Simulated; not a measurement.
# Counterpoise correction, worked out

The pair of CO (SMILES [C-]#[O+], atoms 1–2) and CH2F2 (SMILES FCF, atoms 3–7), both closed shells, in one local arrangement (a lower one may exist), relaxed at PBE0-D4/def2-TZVP:

C1  (0.353, 0.293, -2.259)
O2  (-0.314, -0.092, -3.077)
F3  (-1.094, 0.586, 0.688)
C4  (0.046, -0.008, 1.110)
F5  (0.068, -1.275, 0.637)
H6  (0.899, 0.536, 0.698)
H7  (0.041, -0.041, 2.203)
(Å)

Computed with an electronic-structure code (basis: def2-TZVPPD); correlated methods freeze the cores.

MP2 total energies in eV:

| system | geometry | basis functions | energy |
| --- | --- | --- | --- |
| pair | pair | all | -9573.66210 |
| CO | as in the pair | all (partner as ghosts) | -3078.69876 |
| CH2F2 | as in the pair | all (partner as ghosts) | -6494.91557 |
| CO | as in the pair | its own | -3078.69137 |
| CH2F2 | as in the pair | its own | -6494.90942 |
| CO | free (PBE0-D4 minimum) | its own | -3078.69232 |
| CH2F2 | free (PBE0-D4 minimum) | its own | -6494.90862 |

**Question.** Work out the interaction energy with and without the counterpoise correction, the superposition error, and the binding energy from the relaxed fragments.

**Answer.** Without correction: -9573.66210 − (-3078.69137) − (-6494.90942) = -0.06131 eV.
With correction (each fragment in the whole basis): -9573.66210 − (-3078.69876) − (-6494.91557) = -0.04777 eV = -1.10 kcal/mol.
The superposition error is the difference, 0.01354 eV, 22 % of the uncorrected value: each fragment borrows its partner's functions.
Deformation from the free shapes: 0.00095 eV for CO and -0.00080 eV for CH2F2 (a small negative value is possible, since the free shapes are minima of another method).
Binding energy from relaxed fragments: -0.04777 + 0.00095 + (-0.00080) = -0.04762 eV = -1.10 kcal/mol (electronic, without zero-point energy; negative means bound). For comparison, the corrected interaction energy by CCSD(T) at an estimated basis limit (MP2 extrapolated from triple and quadruple zeta, plus CCSD(T) − MP2 in triple zeta) is -0.052 eV.

The T1 diagnostic stays at or below 0.020.

For scale, one of the runs: CCSD(T)/def2-TZVPPD, 228 basis functions, launched by `dft run in.yaml --threads 4 --pin off --events-out ev --progress --plain --max-ram 9574MiB`. Hardware: 4 CPU threads of an Intel Xeon Platinum 8375C, shared host. Wall time 55 s; peak host memory 4.3 GiB.
